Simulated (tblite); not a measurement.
# CH7BSi (SMILES CB[SiH3]) at GFN1-xTB

Aim: the energy change on altering one bond length of CH7BSi at GFN1-xTB, from 2 runs. 

The results are computed with tblite 0.8.0.

14 further runs of the same task are left out: 14 set aside as unsound or not needed.

### 1 The structure to begin with

CH7BSi has 10 atoms, charge 0, and is taken as a singlet. SMILES: `CB[SiH3]`. Geometry: relaxed at PBE0-D4/def2-TZVP.

Bond lengths: C1–B2 1.550 Å, B2–Si3 2.018 Å, C1–H4 1.106 Å, C1–H5 1.092 Å, C1–H6 1.091 Å, B2–H7 1.201 Å, Si3–H8 1.491 Å, Si3–H9 1.491 Å, Si3–H10 1.494 Å. Some angles: C1–B2–Si3 124.4°, C1–B2–H7 118.6°, Si3–B2–H7 117.0°, B2–C1–H4 102.7°, B2–C1–H5 114.9°, B2–C1–H6 116.1°, B2–Si3–H8 111.7°, B2–Si3–H9 114.0°, B2–Si3–H10 107.9°, H4–C1–H5 105.3°.

### 2 Energy and gradient at GFN1-xTB

Input file job.py:

```python
import json
import numpy as np
from ase import Atom, Atoms
from tblite.ase import TBLite
from ase.units import kJ, mol as mol_
from ase.units import Debye

atoms = Atoms([
    Atom("C", (-1.087900, 0.975000, -0.576900)),
    Atom("B", (0.112000, 0.000300, -0.689900)),
    Atom("Si", (1.014100, -0.883100, 0.884800)),
    Atom("H", (-1.958400, 0.307500, -0.716200)),
    Atom("H", (-1.157900, 1.712200, -1.380000)),
    Atom("H", (-1.228600, 1.454100, 0.393400)),
    Atom("H", (0.516800, -0.288200, -1.783700)),
    Atom("H", (1.154200, -2.354100, 0.685500)),
    Atom("H", (0.324900, -0.654200, 2.186700)),
    Atom("H", (2.393700, -0.320800, 0.999300)),
])
start = atoms.get_positions()

atoms.calc = TBLite(method="GFN1-xTB", accuracy=0.1, spin_polarization=1.0, verbosity=0)
print(f"Potential energy: {atoms.get_potential_energy() / (kJ / mol_):.6f} kJ/mol")
print(f"Dipole: {np.linalg.norm(atoms.get_dipole_moment()) / Debye:.4f} D")
print("Charges:", np.round(atoms.get_charges(), 4))
print("Forces (eV/angstrom):")
for a, F in zip(atoms, atoms.get_forces()):
    print(f"{a.symbol:<2} {F[0]:11.6f} {F[1]:11.6f} {F[2]:11.6f}")
json.dump(dict(energy=atoms.get_potential_energy(), forces=atoms.get_forces().tolist(), dipole=atoms.get_dipole_moment().tolist(), charges=atoms.get_charges().tolist(),
               symbols=atoms.get_chemical_symbols(), start=start.tolist(), final=atoms.positions.tolist()), open("results.json", "w"))
```

Launch:

```sh
$ python job.py
```

Output:

```text
Potential energy: -23945.187364 kJ/mol
Dipole: 1.7061 D
Charges: [-0.1646  0.1404  0.1709  0.0639  0.0426  0.0389 -0.0698 -0.0727 -0.0762
 -0.0733]
Forces (eV/angstrom):
C    -0.666022    0.033533   -0.347327
B     0.656298   -0.522357    0.691402
Si    0.107118    0.011321    0.028197
H     0.102889    0.161835    0.053053
H     0.027289    0.031570    0.124870
H     0.102018    0.020623   -0.086216
H    -0.116592    0.141585   -0.224297
H    -0.012867    0.556007    0.144760
H     0.322888   -0.140150   -0.418267
H    -0.523017   -0.293966    0.033825
```

Wall time 0.3 s (1 thread of Intel Xeon at 2.70GHz, shared host).

### 3 The distorted shape at the same level

Input file start.xyz:

```xyz
10
start geometry
C     -1.411734     1.205796     0.298123
B     -0.211834     0.231096     0.185123
Si     0.690266    -0.652304     1.759823
H     -2.282234     0.538296     0.158823
H     -1.481734     1.942996    -0.504977
H     -1.552434     1.684896     1.268423
H      0.516800    -0.288200    -1.783700
H      0.830366    -2.123304     1.560523
H      0.001066    -0.423404     3.061723
H      2.069866    -0.090004     1.874323
```

Input file calc.py:

```python
import json
import numpy as np
from tblite.interface import Calculator
from tblite.interface import symbols_to_numbers

symbols = list(map(str, np.loadtxt("start.xyz", skiprows=2, usecols=0, dtype=str, ndmin=1)))
numbers = np.array(symbols_to_numbers(symbols))
positions = np.loadtxt("start.xyz", skiprows=2, usecols=(1, 2, 3), ndmin=2) / 0.52917721

xtb = Calculator("GFN1-xTB", numbers, positions, charge=0, uhf=0)
xtb.set("accuracy", 0.1)
xtb.add("spin-polarization", 1.0)
sp = xtb.singlepoint()

print(f"Energy: {sp.get('energy') * 627.5095:.8f} kcal/mol")
eps = np.atleast_2d(sp.get("orbital-energies")) * 27.211386
occ = np.atleast_2d(sp.get("orbital-occupations"))
filled = occ.sum(axis=0) if eps.shape[0] == 1 else occ[0]
homo = np.nonzero(filled > 0.5)[0].max()
print(f"HOMO {eps[0, homo]:.4f} eV")
if homo + 1 < eps.shape[1]:
    print(f"LUMO {eps[0, homo + 1]:.4f} eV, gap {eps[0, homo + 1] - eps[0, homo]:.4f} eV")
mu = sp.get("dipole") * 2.541746
print(f"Dipole moment: {np.linalg.norm(mu):.4f} D, components " + " ".join(f"{c:.4f}" for c in mu))
q = sp.get("charges")
g = sp.get("gradient")
print("atom     charge      dE/dx        dE/dy        dE/dz   (Eh/bohr)")
for i, s in enumerate(symbols):
    print(f"{s:<2}{i + 1:<3} {q[i]:9.4f} {g[i, 0]:12.7f} {g[i, 1]:12.7f} {g[i, 2]:12.7f}")
print(f"gradient norm {np.linalg.norm(g):.6f} Eh/bohr")
out = {k: np.asarray(sp.get(k)).tolist() for k in ("energy", "gradient", "charges", "dipole", "orbital-energies", "orbital-occupations")}
out.update(symbols=symbols, positions=(positions * 0.529177210903).tolist())
json.dump(out, open("results.json", "w"))
```

Launch:

```sh
$ python calc.py
```

Output:

```text
------------------------------------------------------------
  cycle        total energy    energy error   density error
------------------------------------------------------------
      1     -8.962511985378  -9.0560444E+00   3.1405597E-01
      2     -9.003573388644  -4.1061403E-02   2.1188382E-01
      3     -9.005325687078  -1.7522984E-03   1.1073356E-01
      4     -9.026183286728  -2.0857600E-02   1.0262651E-02
      5     -9.026427230377  -2.4394365E-04   3.5508668E-03
      6     -9.026488657694  -6.1427317E-05   3.8996841E-04
      7     -9.026488442631   2.1506274E-07   3.7498147E-04
      8     -9.026488982796  -5.4016458E-07   4.1799445E-05
      9     -9.026488986594  -3.7981653E-09   1.4156342E-05
     10     -9.026488987133  -5.3942273E-10   7.0468941E-06
     11     -9.026488987321  -1.8811974E-10   2.3457071E-06
     12     -9.026488987347  -2.5487168E-11   2.0845094E-07
------------------------------------------------------------

 total:                                   0.011 sec
Energy: -5664.20759121 kcal/mol
HOMO -10.8076 eV
LUMO -8.7526 eV, gap 2.0551 eV
Dipole moment: 2.5358 D, components -2.0353 1.1670 0.9624
atom     charge      dE/dx        dE/dy        dE/dz   (Eh/bohr)
C 1     -0.1621    0.0100654    0.0035120    0.0160590
B 2      0.1652   -0.0227086    0.0162769    0.0188111
Si3      0.1869   -0.0057879    0.0022638    0.0091935
H 4      0.0677   -0.0022844   -0.0031560   -0.0007366
H 5      0.0507   -0.0000134   -0.0010025   -0.0028835
H 6      0.0512   -0.0043182   -0.0000717    0.0013408
H 7     -0.1488    0.0181910   -0.0132801   -0.0493524
H 8     -0.0694    0.0009407   -0.0112877   -0.0021587
H 9     -0.0712   -0.0050665    0.0017556    0.0094392
H 10    -0.0701    0.0109818    0.0049897    0.0002875
gradient norm 0.070809 Eh/bohr
```

Wall time 0.24 s (1 thread of Intel Xeon at 2.70GHz, shared host).

### 4 Outcome

At GFN1-xTB:

```
                                                         quantity        value
                                        first shape: total energy  -9.12024 Eh
                                       first shape: dipole moment       1.71 D
                            first shape: largest force on an atom   1.087 eV/Å
                                    distorted shape: total energy  -9.02649 Eh
                                   distorted shape: dipole moment       2.54 D
                                     distorted shape: HOMO energy    -10.81 eV
                                     distorted shape: LUMO energy     -8.75 eV
                                   distorted shape: HOMO–LUMO gap      2.06 eV
                        distorted shape: largest force on an atom   2.790 eV/Å
energy change with the B2–H7 bond stretched from 1.201 to 2.163 Å     2.551 eV
```

In words: With the B2–H7 bond stretched from 1.201 to 2.163 Å the energy rises by 2.55 eV (59 kcal/mol). The first shape isn't relaxed at this level, so the change isn't measured from a minimum. The largest force (first shape) is 1.09 eV/Å: the shape isn't a stationary point for this species at this level. Mulliken charges (first shape) run from -0.16 on C1 to +0.17 on Si3. Mulliken charges (distorted shape) run from -0.16 on C1 to +0.19 on Si3.
